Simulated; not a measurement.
## Molecular dynamics of C3H6S

Input file:

```yaml
crystal:
  periodic: [false, false, false]
  atoms:
    - { symbol: C, position_ang: [-0.656794, 1.022632, 0.021784] }
    - { symbol: C, position_ang: [0.191122, -0.131197, 0.569803] }
    - { symbol: C, position_ang: [1.049864, -0.920277, -0.197192] }
    - { symbol: S, position_ang: [0.232354, -1.746534, -1.544159] }
    - { symbol: H, position_ang: [-0.826199, 0.924808, -1.053166] }
    - { symbol: H, position_ang: [-1.627918, 1.080677, 0.521931] }
    - { symbol: H, position_ang: [-0.128364, 1.967128, 0.20597] }
    - { symbol: H, position_ang: [-0.69363, -1.094876, -0.210012] }
    - { symbol: H, position_ang: [0.471439, 0.021578, 1.613981] }
    - { symbol: H, position_ang: [2.071124, -1.17514, 0.073962] }
basis:
  gaussian: { orbitals: "6-31G" }
hamiltonian:
  xc: pbe0
  dispersion: d4
md:
  timestep: 0.5
  n_steps: 200
  ensemble: nve
  temperature: 300.0
  initial_velocities: maxwell_boltzmann
  seed: 7686
```

Launched with:

```bash
$ dft run input.yaml --threads 1 --pin off --max-ram 2048MiB --backend cpu --events-out ev --progress --plain --runs-dir out
```

It starts at the highest image of a converged band. Of that band: Beside the main top the profile has a ripple of under 15 meV (maxima at images 4, 8), which may be a very shallow well or noise. Neighbouring images differ by up to 2.1 eV, so the band resolves the path poorly. A vibrational analysis at the climbing image gives one clearly imaginary mode, 1967i cm⁻¹: a first-order saddle point.

Output, in part (step lines, the closing report, with atoms numbered from 0):

```
md step     0: t =     0.00 fs  T =   300.0 K  F+E_penalty+E_count = -14031.31729310 eV  E_kin = 0.310224 eV  conserved = -14031.00706910 eV  (26 SCF iters)
md step     1: t =     0.50 fs  T =   294.8 K  F+E_penalty+E_count = -14031.31181009 eV  E_kin = 0.304849 eV  conserved = -14031.00696088 eV  (28 SCF iters)
md step     2: t =     1.00 fs  T =   280.0 K  F+E_penalty+E_count = -14031.29629267 eV  E_kin = 0.289566 eV  conserved = -14031.00672667 eV  (28 SCF iters)
md step     3: t =     1.50 fs  T =   259.1 K  F+E_penalty+E_count = -14031.27433043 eV  E_kin = 0.267901 eV  conserved = -14031.00642932 eV  (27 SCF iters)
md step     4: t =     2.00 fs  T =   236.4 K  F+E_penalty+E_count = -14031.25055704 eV  E_kin = 0.244425 eV  conserved = -14031.00613175 eV  (27 SCF iters)
md step     5: t =     2.50 fs  T =   216.4 K  F+E_penalty+E_count = -14031.22966652 eV  E_kin = 0.223788 eV  conserved = -14031.00587862 eV  (27 SCF iters)
md step     6: t =     3.00 fs  T =   203.1 K  F+E_penalty+E_count = -14031.21570256 eV  E_kin = 0.210015 eV  conserved = -14031.00568757 eV  (27 SCF iters)
md step     7: t =     3.50 fs  T =   199.4 K  F+E_penalty+E_count = -14031.21177399 eV  E_kin = 0.206224 eV  conserved = -14031.00554952 eV  (27 SCF iters)
[... lines left out ...]
Total energy: -14032.67644072 eV, -515.6913475067 hartree
Atom 0 at    -0.700398     1.056997     0.123387 Å, force     0.167583    -1.162532     0.881760 eV/Å
Atom 1 at     0.354346     0.104939     0.737490 Å, force    -0.648922     1.161089    -1.447249 eV/Å
Atom 2 at     0.932154    -0.851844     0.027774 Å, force    -0.721577    -1.309409    -1.260920 eV/Å
Atom 3 at     0.243713    -1.857284    -1.676936 Å, force     1.807133    -0.224053     1.574512 eV/Å
Atom 4 at    -1.096014     0.653647    -0.832763 Å, force     0.361481     0.219797     0.461202 eV/Å
Atom 5 at    -1.542150     1.078406     0.846350 Å, force     0.228099     0.657935    -0.458546 eV/Å
Atom 6 at    -0.226554     2.047455    -0.056352 Å, force    -0.549813    -0.429400     0.263838 eV/Å
Atom 7 at    -0.766711    -1.449294    -2.509397 Å, force    -0.258340     1.104724     0.553144 eV/Å
Atom 8 at     0.706655     0.336643     1.750061 Å, force     0.146026    -0.009694    -0.359271 eV/Å
Atom 9 at     1.807179    -1.458855     0.288419 Å, force    -0.531670    -0.008458    -0.208469 eV/Å
Dipole moment:    -0.129991     0.450262     0.283616 e Å
```

The steps, from the saved trajectory:

| time (fs) | T (K) | potential energy less start (eV) | conserved less start (meV/atom) |
| --- | --- | --- | --- |
| 0.0 | 300 | 0.000 | 0.00 |
| 3.0 | 203 | 0.102 | 0.14 |
| 6.0 | 402 | -0.104 | 0.22 |
| 9.0 | 1290 | -1.026 | -0.22 |
| 12.0 | 1864 | -1.619 | -0.16 |
| 15.0 | 1678 | -1.425 | -0.06 |
| 18.0 | 1153 | -0.881 | 0.19 |
| 21.0 | 1530 | -1.271 | 0.01 |
| 24.0 | 1860 | -1.619 | -0.60 |
| 27.0 | 1741 | -1.492 | -0.24 |
| 30.0 | 1883 | -1.638 | -0.11 |
| 33.0 | 1292 | -1.025 | 0.11 |
| 36.0 | 1344 | -1.080 | 0.01 |
| 39.0 | 1204 | -0.940 | -0.56 |
| 42.0 | 910 | -0.634 | -0.38 |
| 45.0 | 923 | -0.644 | 0.02 |
| 48.0 | 864 | -0.582 | 0.15 |
| 51.0 | 1573 | -1.319 | -0.24 |
| 54.0 | 1374 | -1.108 | 0.30 |
| 57.0 | 1698 | -1.451 | -0.45 |
| 60.0 | 1311 | -1.045 | 0.11 |
| 63.0 | 1460 | -1.198 | 0.11 |
| 66.0 | 2062 | -1.828 | -0.60 |
| 69.0 | 1592 | -1.333 | 0.32 |
| 72.0 | 1811 | -1.565 | -0.22 |
| 75.0 | 1149 | -0.876 | 0.16 |
| 78.0 | 1204 | -0.935 | 0.04 |
| 81.0 | 1349 | -1.090 | -0.57 |
| 84.0 | 1250 | -0.985 | -0.32 |
| 87.0 | 1284 | -1.018 | -0.08 |
| 90.0 | 730 | -0.443 | 0.16 |
| 93.0 | 1075 | -0.801 | 0.00 |
| 96.0 | 1237 | -0.974 | -0.49 |
| 99.0 | 1398 | -1.141 | -0.57 |

The run went to its last step. The conserved energy stayed within 0.71 meV per atom of its start (net change -0.58 meV per atom), so the integration is sound. The system heated up, since it started high on the potential surface and ran downhill. A run of 0.1 ps of so small a system gives no equilibrium averages. The orbitals stay closed-shell, which can raise the energy where a bond breaks towards radicals; this wasn't checked here. Limits of this set-up: no polarisation functions.

The step under study would form S4–H8 and break C2–H8. These pairs go: S4–H8 1.75 → 1.37 Å, C2–H8 1.52 → 3.77 Å. In the last frame they stand as after the step (other bonds may differ from the relaxed reactants and products). It ends as one piece, C3H6S. Pairs count as bonded within 1.25 times the sum of covalent radii (0.12 Å more for H–H).

Last frame:

```xyz
10
Properties=species:S:1:pos:R:3
C -0.700 1.057 0.123
C 0.354 0.105 0.738
C 0.932 -0.852 0.028
S 0.244 -1.857 -1.677
H -1.096 0.654 -0.833
H -1.542 1.078 0.846
H -0.227 2.047 -0.056
H -0.767 -1.449 -2.509
H 0.707 0.337 1.750
H 1.807 -1.459 0.288
```

Time of the run: 7.6 min on 1 thread of Arm Neoverse V1, on a shared host, peak memory 0.11 GiB.
